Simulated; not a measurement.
The gradient vanishes at this geometry of formaldehyde.

```xyz
4

C     -0.0058     0.0011     0.0001
O      1.1727    -0.2201    -0.0062
H     -0.7568    -0.8133    -0.0120
H     -0.4103     1.0323     0.0182
```
Charge 0, spin multiplicity 1.

Question: Minimum or saddle, according to B3LYP (VWN5)/def2-TZVP, unrestricted?

Answer: Minimum. Harmonic wavenumbers (cm⁻¹): 1202, 1266, 1534, 1818, 2878, 2934. No other multiplicity that converged ends lower. At this point <S²> = 0.00.
